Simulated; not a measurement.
Input file:

```yaml
crystal:
  periodic: [false, false, false]
  atoms:
    - {symbol: Al, position_ang: [0.000000, 0.000000, 0.349567]}
    - {symbol: Ga, position_ang: [0.000000, 0.000000, -2.320933]}
    - {symbol: H, position_ang: [0.000000, 0.000000, 1.971367]}
basis:
  gaussian: {orbitals: cc-pVTZ, fitting: {mean_field: def2-universal-jkfit}}
total_charge: 1
correlation: {method: fic_mrcisd_q, electrons: outside_noble_gas, active_space: {window: {electrons: 2, orbitals: 2}}}
magnetization: {spin_polarized: true, initial_magnetization: 0}
```

```sh
$ dft run in.yaml --threads 1 --pin off --events-out ev --progress --plain --max-ram 2393MiB
```

**Question.** How does this run end?

**Answer.** Refused. The input was made wrong on purpose (active space on unrestricted orbitals), so the run isn't a sound calculation of what was asked.
```
Error: invalid value for `correlation.active_space`: it starts from restricted Hartree–Fock orbitals; set hamiltonian.xc: hf without magnetization.spin_polarized
```

The calculation behind this (3 atoms in its input) lasted 0.03 s of wall time on one thread of Intel Xeon 6975P-C. The host was shared with other jobs. The program was a development build.
